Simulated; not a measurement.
Species: Tl, charge 0, multiplicity 2.

Parts of the frozen-core correlation energy in def2-SVP (unnamed code hartree). Frozen orbitals: 9; correlated occupied orbitals by spin: 2 and 1; virtual: 15 and 16. UHF or UKS for open shells. Spin-orbit coupling is left out. Past Kr the def2 sets carry scalar-relativistic core potentials.

| term | value |
|---|---|
| reference (HF) | -171.51340 |
| MP2 opposite-spin | ___ |
| MP2 same-spin | -0.00190 |
| CCSD correlation | ___ |
| (T) | ___ |
| CCSDT minus CCSD(T) | -0.00011 |
| T1 diagnostic | 0.008 |
| largest doubles amplitude | 0.068 |
| <S^2> of the reference | 0.758 |

Question: What belongs in the gaps?

Answer: 
- MP2 opposite-spin, value: -0.01966
- CCSD correlation, value: -0.03138
- (T), value: -0.00025
